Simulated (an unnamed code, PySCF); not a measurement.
System: cyclobuten-1-yloxysilane, C4H8OSi, charge 0, multiplicity 1. SMILES: [SiH3]OC1=CCC1
Geometry from a B3LYP-D3(BJ)/def2-TZVP (unnamed code) optimisation:
```
C
C 1 1.3356
O 1 1.3488 2 132.79
H 2 1.0798 1 134.12 3 -0.02
C 1 1.5125 2 96.10 4 -179.96
H 5 1.0920 1 115.93 2 114.98
H 5 1.0921 6 109.18 1 -133.17
C 2 1.5197 4 133.12 1 -179.96
H 8 1.0918 2 115.92 4 -64.92
H 8 1.0918 9 109.05 2 -133.01
Si 3 1.6605 1 126.46 2 179.20
H 11 1.4739 3 105.33 1 179.67
H 11 1.4810 12 110.64 3 119.64
H 11 1.4810 12 110.63 13 120.74
```
Charge 0, spin multiplicity 1.


Quantity: enthalpy of formation at 298 K (from the atomisation energy, B3LYP-D3(BJ)/def2-TZVP harmonic zero-point and thermal terms from PySCF, and the atoms' enthalpies of formation in the G2/97 table, which holds older values for B and Si; no spin-orbit terms, and no core term in the frozen-core levels), in kcal/mol. Valence correlation only, unless marked. Open shells are spin-unrestricted. No spin-orbit coupling. Non-relativistic unless marked X2C. The coupled-cluster limit lacks core correlation, which all-electron functionals hold. CBS(X,Y): correlation extrapolated as X^-3; Hartree-Fock from the larger set.

```tsv
level	program	enthalpy of formation at 298 K (kcal/mol)
HF/aug-cc-pV(T+d)Z	unnamed code	336.1
SVWN5/def2-TZVPD	unnamed code	-211.8
PBE-D3(BJ)/def2-TZVPD	unnamed code + dftd3	-45.9
PBE0-D4/def2-TZVP	unnamed code + dftd4	-24.2
r2SCAN0/def2-TZVPD	unnamed code	0.2
CAM-B3LYP-D3(BJ)/def2-TZVPD	unnamed code + dftd3	-21.3
B2GP-PLYP-D3(BJ)/def2-TZVPD	unnamed code + dftd3	-2.0
MP2/6-31G	unnamed code	203.8
MP2/CBS(cc-pV(T+d)Z,cc-pV(Q+d)Z)	unnamed code	-40.7
RI-MP2/cc-pV(Q+d)Z	unnamed code	-26.9
RI-MP2/CBS(aug-cc-pV(T+d)Z,aug-cc-pV(Q+d)Z)	unnamed code	-41.0
CCSD/cc-pV(Q+d)Z	unnamed code	18.1
CCSD(T)/aug-cc-pV(D+d)Z	unnamed code	76.0
X2C-CCSD(T)/cc-pVTZ-DK	unnamed code	21.6
CCSD(T)/CBS(cc-pV(T+d)Z,cc-pV(Q+d)Z)	unnamed code	-16.7
```
